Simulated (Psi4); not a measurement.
# HSE06/def2-TZVPP run of SiH2O (SMILES O=[SiH2])

Aim: the vertical ionisation energy of SiH2O at HSE06/def2-TZVPP, from 2 runs. 

Program for the calculation: Psi4 1.11.

**1. The molecule**

SiH2O: 4 atoms, total charge 0, spin state singlet. As SMILES, `O=[SiH2]`. The coordinates come from a PBE0-D4/def2-TZVP relaxation.

Bond lengths: O1–Si2 1.516 Å, Si2–H3 1.485 Å, Si2–H4 1.486 Å. Angles: O1–Si2–H3 124.0°, O1–Si2–H4 124.0°, H3–Si2–H4 111.9°.

**2. The energy at HSE06/def2-TZVPP**

File input.dat:

```
memory 2200 mb

molecule {
  0 1
  O
  Si 1 1.515752
  H 2 1.485479 1 124.04596
  H 2 1.485583 3 111.91136 1 -179.99635
  symmetry c1
}

set basis def2-TZVPP
set puream true
set e_convergence 1e-09
set d_convergence 1e-08
set scf_type pk
set dft_radial_points 99
set dft_spherical_points 590

e, wfn = energy("hse06", return_wfn=True)
oeprop(wfn, "WIBERG_LOWDIN_INDICES", "LOWDIN_CHARGES", "QUADRUPOLE", title="HSE06")
print_variables()
```

The run is started by

```sh
psi4 input.dat output.dat -n 1
```

output.dat:

```text
[...]
  Running in c1 symmetry.
[...]
  Nuclear repulsion =   52.484779902490381
[...]
  Multiplicity = 1
[...]
  Nalpha       = 12
  Nbeta        = 12
[...]
    Number of basis functions: 101
[...]
   @RKS iter   1:  -365.48309178958044   -2.31889e-01   8.44786e-03 DIIS/ADIIS
[...]
   @RKS iter  11:  -365.76119051893960   -1.55183e-11   3.07308e-09 DIIS
[...]
    Orbital Energies [Eh]
    ---------------------
    Doubly Occupied:
       1A    -66.277968     2A    -19.158789     3A     -5.351833
       4A     -3.690343     5A     -3.682857     6A     -3.681947
       7A     -0.938391     8A     -0.525912     9A     -0.396097
      10A     -0.355970    11A     -0.321467    12A     -0.289516
[...]
  @RKS Final Energy:  -365.76119051893960
   => Energetics <=
    Nuclear Repulsion Energy =             52.4847799024903807
    One-Electron Energy =                -610.6049894162086957
    Two-Electron Energy =                 215.4755389529377680
    DFT Exchange-Correlation Energy =     -23.1165199581590421
    Empirical Dispersion Energy =           0.0000000000000000
    VV10 Nonlocal Energy =                  0.0000000000000000
    Total Energy =                       -365.7611905189395998
[...]
 Multipole Moments:
 ------------------------------------------------------------------------------------
     Multipole            Electronic (a.u.)      Nuclear  (a.u.)        Total (a.u.)
 ------------------------------------------------------------------------------------
 L = 1.  Multiply by 2.5417464519 to convert [e a0] to [Debye]
 Dipole X            :         -0.0000984            0.0000787           -0.0000198
 Dipole Y            :         -0.0001833            0.0001198           -0.0000635
 Dipole Z            :         -1.0323309            2.4851800            1.4528490
 Magnitude           :                                                    1.4528490
 L = 2.  Multiply by 1.3450342976 to convert [e a0^2] to [Debye ang]
 Quadrupole XX       :        -12.5415505            0.0000000          -12.5415505
 Quadrupole XY       :         -0.0004462            0.0003860           -0.0000603
[...]
```

It took 47 s on 1 thread of Intel Xeon Platinum 8259CL at 2.50GHz (Skylake/Cascade Lake), shared host; peak memory 1.1 GiB.

**3. The doublet cation, same level**

File job.in:

```
memory 2200 mb

molecule mol {
  1 2
  O
  Si 1 R2
  H 2 R3 1 A3
  H 2 R4 3 A4 1 D4

  R2 = 1.515752
  R3 = 1.485479
  A3 = 124.04596
  R4 = 1.485583
  A4 = 111.91136
  D4 = -179.99635
  units angstrom
  symmetry c1
}

set {
  basis def2-TZVPP
  reference uks
  puream true
  e_convergence 1e-09
  d_convergence 1e-08
  scf_type pk
  dft_radial_points 99
  dft_spherical_points 590
  maxiter 100
}

E, wfn = energy("hse06", return_wfn=True)
oeprop(wfn, "MAYER_INDICES", "QUADRUPOLE", "MULLIKEN_CHARGES", title="HSE06")
```

The run is started by

```sh
psi4 -n 1 job.in job.out
```

job.out, cut to the lines that bear on the results:

```text
[...]
  Running in c1 symmetry.
[...]
  Nuclear repulsion =   52.484779902490381
[...]
  Multiplicity = 2
[...]
  Nalpha       = 12
  Nbeta        = 11
[...]
    Number of basis functions: 101
[...]
   @UKS iter   1:  -365.06395649854755    1.87246e-01   7.86750e-03 ADIIS/DIIS
[...]
   @UKS iter  13:  -365.36899973853224    7.27596e-12   4.76049e-09 DIIS
[...]
   @S^2 Observed:                7.578759979E-01
[...]
  @UKS Final Energy:  -365.36899973853224
   => Energetics <=
    Nuclear Repulsion Energy =             52.4847799024903807
    One-Electron Energy =                -602.8547303014315730
    Two-Electron Energy =                 207.8662737768961506
    DFT Exchange-Correlation Energy =     -22.8653231164871116
    Empirical Dispersion Energy =           0.0000000000000000
    VV10 Nonlocal Energy =                  0.0000000000000000
    Total Energy =                       -365.3689997385321817
[...]
 Multipole Moments:
 ------------------------------------------------------------------------------------
     Multipole            Electronic (a.u.)      Nuclear  (a.u.)        Total (a.u.)
 ------------------------------------------------------------------------------------
 L = 1.  Multiply by 2.5417464519 to convert [e a0] to [Debye]
 Dipole X            :         -0.0000929            0.0000787           -0.0000142
 Dipole Y            :         -0.0001117            0.0001198            0.0000081
 Dipole Z            :         -1.0548845            2.4851800            1.4302954
 Magnitude           :                                                    1.4302954
 L = 2.  Multiply by 1.3450342976 to convert [e a0^2] to [Debye ang]
 Quadrupole XX       :        -10.3880429            0.0000000          -10.3880429
 Quadrupole XY       :         -0.0003738            0.0003860            0.0000122
[...]
  Mulliken Charges: (a.u.)
   Center  Symbol    Alpha    Beta     Spin     Total
       1     O     4.46698  3.59922  0.86776 -0.06619
       2    SI     6.56322  6.61487 -0.05165  0.82191
       3     H     0.48490  0.39297  0.09193  0.12214
       4     H     0.48491  0.39295  0.09196  0.12215
   Total alpha = 12.00000, Total beta = 11.00000, Total charge =  1.00000
  Mayer Bond Indices:
  Total Bond Index:
  Irrep: 1 Size: 4 x 4
[...]
```

It took 64 s on 1 thread of Intel Xeon Platinum 8259CL at 2.50GHz (Skylake/Cascade Lake), shared host; peak memory 1.1 GiB.

**4. Summary of results**

Level: HSE06/def2-TZVPP.

| quantity | value |
| --- | --- |
| singlet SiH2O: total energy | -365.76119 Eh |
| singlet SiH2O: dipole moment | 3.69 D |
| singlet SiH2O: HOMO energy | -7.88 eV |
| singlet SiH2O: LUMO energy | -2.60 eV |
| singlet SiH2O: HOMO–LUMO gap | 5.28 eV |
| doublet cation: total energy | -365.36900 Eh |
| doublet cation: HOMO energy (highest over α and β) | -17.33 eV |
| doublet cation: LUMO energy (lowest over α and β) | -13.51 eV |
| doublet cation: ⟨S²⟩ | 0.758 |
| vertical ionisation energy (to the doublet cation) | 10.672 eV |

The vertical ionisation energy comes to 10.67 eV (1030 kJ/mol). −ε(HOMO) before ionisation, 7.88 eV, is 2.79 eV below this ionisation energy.
